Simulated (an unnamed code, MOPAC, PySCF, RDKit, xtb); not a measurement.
Pair of molecules: CH2O (SMILES C=O) (first 4 atoms) with CH2O (SMILES C=O); geometry from B3LYP-D3(BJ)/def2-TZVP, rigid monomers moved along the line of their centres of mass till C1···O6 is 3.08 Å.
(charge 0, multiplicity 1):
```xyz
8

C      0.43441    -0.15438    -0.13976
O     -0.14454     0.89753    -0.22197
H     -0.10029    -1.12087    -0.13962
H      1.53565    -0.21591    -0.08095
C     -0.06552     0.54433     3.26179
O      0.50114    -0.46229     2.92746
H     -0.22955     0.78370     4.32812
H     -0.44365     1.26817     2.51828
```

Interaction energies are E(AB) − E(A) − E(B) at the monomers' geometry in the complex; basis-set methods are counterpoise corrected. Rows marked so take none.

Rows in 3-21G, 6-311+G**, 6-31G*, STO-3G carry no dispersion term and start afresh at each structure (6-31G* with six Cartesian d functions). MP2/6-31G* freezes PySCF's default core. The state reached by AM1, PM6 isn't checked.

Programs: the unnamed code with Gaussian orbitals; MOPAC for AM1, PM6 (differences of heats of formation); PySCF for 3-21G rows, 6-311+G** rows, 6-31G* rows, STO-3G rows, the dispersion terms; RDKit for the force fields; xtb for the GFN methods. Values without a source in brackets are computed.

```json
[
 {"level": "MMFF94", "interaction energy (kcal/mol)": "-4.64"},
 {"level": "GFN-FF", "interaction energy (kcal/mol)": "-3.47"},
 {"level": "AM1", "interaction energy (kcal/mol)": "-1.13"},
 {"level": "PM6", "interaction energy (kcal/mol)": "-2.95"},
 {"level": "HF/STO-3G (no counterpoise)", "interaction energy (kcal/mol)": "-0.71"},
 {"level": "B3LYP/3-21G (no counterpoise)", "interaction energy (kcal/mol)": "-4.55"},
 {"level": "B3LYP/6-311+G** (no counterpoise)", "interaction energy (kcal/mol)": "-2.77"},
 {"level": "PBE0-D4/def2-TZVPPD", "interaction energy (kcal/mol)": "___"},
 {"level": "MP2/6-31G*", "interaction energy (kcal/mol)": "___"}
]
```

Question: Some entries are withheld; supply them.

Answer: 
- PBE0-D4/def2-TZVPPD, interaction energy (kcal/mol): -3.81
- MP2/6-31G*, interaction energy (kcal/mol): -2.41
